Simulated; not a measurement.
Job for the program: R-BHLYP/def2-TZVPPD on C3H9N (SMILES CN(C)C). Files ending in .json are basis or fitting sets from the Basis Set Exchange.

Input:
```yaml
crystal:
  periodic: [false, false, false]
  atoms:
    - {symbol: C, position_ang: [1.33712998, -0.58817897, 3.05881051]}
    - {symbol: N, position_ang: [0.01418823, 0.05095834, 2.86990270]}
    - {symbol: C, position_ang: [0.07276847, 1.45276164, 3.34513937]}
    - {symbol: C, position_ang: [-1.00561912, -0.68988342, 3.64803489]}
    - {symbol: H, position_ang: [1.61717269, -0.58067843, 4.11478834]}
    - {symbol: H, position_ang: [2.07367446, -0.04350185, 2.47419488]}
    - {symbol: H, position_ang: [1.28506320, -1.61066198, 2.69443658]}
    - {symbol: H, position_ang: [0.33831372, 1.48567093, 4.40437337]}
    - {symbol: H, position_ang: [-0.89899939, 1.91385699, 3.19017884]}
    - {symbol: H, position_ang: [0.81398994, 1.98869897, 2.75835541]}
    - {symbol: H, position_ang: [-0.75412215, -0.68217963, 4.71117333]}
    - {symbol: H, position_ang: [-1.97280410, -0.22008643, 3.49057071]}
    - {symbol: H, position_ang: [-1.04758107, -1.71242162, 3.28252084]}
basis:
  gaussian:
    orbitals: def2-TZVPPD.json
hamiltonian:
  xc: {name: BHLYP}
scf: {lower_state_search: off}
```

Program output:

```
WARN dft: RAYON_NUM_THREADS=1 ignored (pool sized by the plan → 1); use --threads N
Functional definition: BHLYP
these checks for a lower state are left out or cut short: stability, starts, cluster_reference, orbital_swaps, neighbouring_geometries, increment
integrals: 0.21 GiB planned
1411 factors; their error is unknown
mean field: 1.50 GiB planned
mean field evaluation 1: about -4740.2948 eV, gradient 5.0e1 eV
mean field evaluation 2: about -4741.0976 eV, gradient 4.7e1 eV
mean field evaluation 4: about -4746.2680 eV, gradient 2.3e0 eV
mean field evaluation 8: about -4746.2771 eV, gradient 5.9e-2 eV
mean field evaluation 16: about -4746.2690 eV, gradient 2.4e-5 eV
mean field -4746.26897260 eV, -174.4221676063 hartree, gradient 3.9e-6 eV, S^2 0.000000; 0 other end points of the search recorded, 0 dependent functions left out
reference -4746.26915522 eV, -174.4221743175 hartree; 17, 17 occupied and 284, 284 virtual orbitals, 1411 factors
Total energy: -4746.26915522 eV, -174.4221743175 hartree
Checks for a lower state left out: stability, starts, cluster_reference, orbital_swaps, neighbouring_geometries, increment
```

The run converged.

Cost: about 6 core-seconds (a rough figure).
